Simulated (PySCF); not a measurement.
An unknown gives this computed stick spectrum. Method: TDDFT PBE0/def2-SVPD, vertical, gas phase, core orbitals frozen in the response in PySCF. Geometries: GFN2-xTB, one conformer each.

| state | ν̃ (cm⁻¹) | f | main configurations (H = HOMO, L = LUMO) |
| --- | --- | --- | --- |
| S1 | 31180 | 0.011 | H→L (84%), H-1→L (14%) |
| S2 | 43440 | 0.059 | H-1→L (82%), H→L (12%) |
| S3 | 48870 | 0.016 | H→L+1 (98%) |
| S4 | 49800 | 0.043 | H→L+2 (91%) |
| S5 | 53350 | 0.037 | H→L+3 (89%) |
| S6 | 57430 | 0.083 | H→L+4 (92%) |
| S7 | 58560 | 0.020 | H-1→L+1 (85%), H→L+5 (11%) |
| S8 | 59160 | 0.024 | H-1→L+2 (50%), H-2→L (45%) |

Triplets computed (Tamm–Dancoff): 3.19, 4.62, 5.40 eV.

Question: Which candidate is it? All have the formula C4H9OP.
A. `C[P@H](=O)C(C)=C`
B. `CC(=O)P(C)C`
C. `O=[PH]1CCCC1`

Answer: B. Its S1, at 3.87 eV, is the lowest among the candidates; the nearest of the others has S1 at 5.89 eV. S1 is HOMO→LUMO (84%), HOMO-1→LUMO (14%). Löwdin shares by element: HOMO phosphorus 39%, oxygen 30%, carbon 16% or more (atoms not listed hold the other 15%); LUMO carbon 43% or more, oxygen 30%, phosphorus 12%. At the same level the other candidates give, for their lowest levels:
- `C=C(C)[P@H](C)=O`: 5.89 eV (f 0.002); 6.07 eV (f 0.015); 7.07 eV (f 0.337); 7.24 eV (f 0.005); 7.31 eV (f 0.002); T1 4.25 eV; HOMO -7.79, LUMO -0.58 eV
- `O=[PH]1CCCC1`: 6.79 eV (f 0.000); 6.87 eV (f 0.008); 6.96 eV (f 0.004); 7.12 eV (f 0.020); 7.66 eV (f 0.025); T1 6.54 eV; HOMO -7.57, LUMO 0.37 eV

Shape of the structure used: `[CH3:1][C:2](=[O:3])[P:4]([CH3:5])[CH3:6]`: C1–C2–P4–C5 160°.

Timing: 3 timed runs behind this (TDDFT PBE0/def2-SVPD; inputs of 15 atoms) took 22 to 27 s of wall time each, on one thread of Arm Neoverse V1 or Intel Xeon 6975P-C (where recorded). Some hosts were shared, so the times are rough.
